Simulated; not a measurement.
Input file:

```yaml
crystal:
  periodic: [false, false, false]
  atoms:
    - {symbol: Si, position_ang: [0.000000, 0.000000, 0.000000]}
    - {symbol: Si, position_ang: [0.000000, 0.000000, 3.220000]}
basis:
  gaussian: {orbitals: STO-3G, point_charges: [{charge: 0.50, position_ang: [4.606, -0.286, -0.119]}]}
magnetization: {spin_polarized: true, initial_magnetization: 0}
hamiltonian: {xc: {name: PBE0}}
correlation: {method: ccsdt, electrons: valence}
accuracy: high
output: {forces: true}
```

```sh
$ dft run in.yaml --threads 1 --pin off --events-out ev --progress --plain --max-ram 2393MiB
```

Output:

```
279 factors; integrals over basis functions are off by at most 7.1e-9 eV
mean field evaluation 1: about -15552.7718 eV, gradient 1.4e1 eV
mean field evaluation 2: about -15552.7578 eV, gradient 1.4e1 eV
mean field evaluation 4: about -15538.8846 eV, gradient 2.8e1 eV
mean field evaluation 8: about -15554.6373 eV, gradient 3.3e-2 eV
mean field evaluation 16: about -15556.1477 eV, gradient 4.4e-2 eV
mean field evaluation 32: about -15556.1728 eV, gradient 2.1e-8 eV
mean field evaluation 64: about -15554.7506 eV, gradient 1.6e0 eV
mean field evaluation 96: about -15556.1727 eV, gradient 2.7e-2 eV
mean field evaluation 128: about -15556.1728 eV, gradient 1.8e-2 eV
mean field evaluation 160: about -15554.8749 eV, gradient 2.1e0 eV
...
cycle 290  -1.73780603 eV  change   -1.7e-8 eV  update   1.8e-7
cycle 291  -1.73780607 eV  change   -3.4e-8 eV  update   1.8e-7
cycle 292  -1.73780617 eV  change   -9.8e-8 eV  update   1.7e-7
cycle 293  -1.73780624 eV  change   -7.7e-8 eV  update   1.6e-7
cycle 294  -1.73780632 eV  change   -7.6e-8 eV  update   1.5e-7
cycle 295  -1.73780635 eV  change   -2.9e-8 eV  update   1.5e-7
cycle 296  -1.73780637 eV  change   -2.4e-8 eV  update   1.4e-7
cycle 297  -1.73780638 eV  change   -8.2e-9 eV  update   1.4e-7
cycle 298  -1.73780639 eV  change   -9.1e-9 eV  update   1.4e-7
cycle 299  -1.73780639 eV  change   -5.9e-9 eV  update   1.4e-7
Error: not converged in 300 cycles: update norm 1.350e-7, energy change 2.958e-9 eV, smallest ratio of the change in the update to the step in singles and doubles: 3.1e-3
```

The run gave no result to rely on (not converged).

Ran on 1 thread of Arm Neoverse V1, shared host: 19 s wall, 0.19 GiB peak host memory.
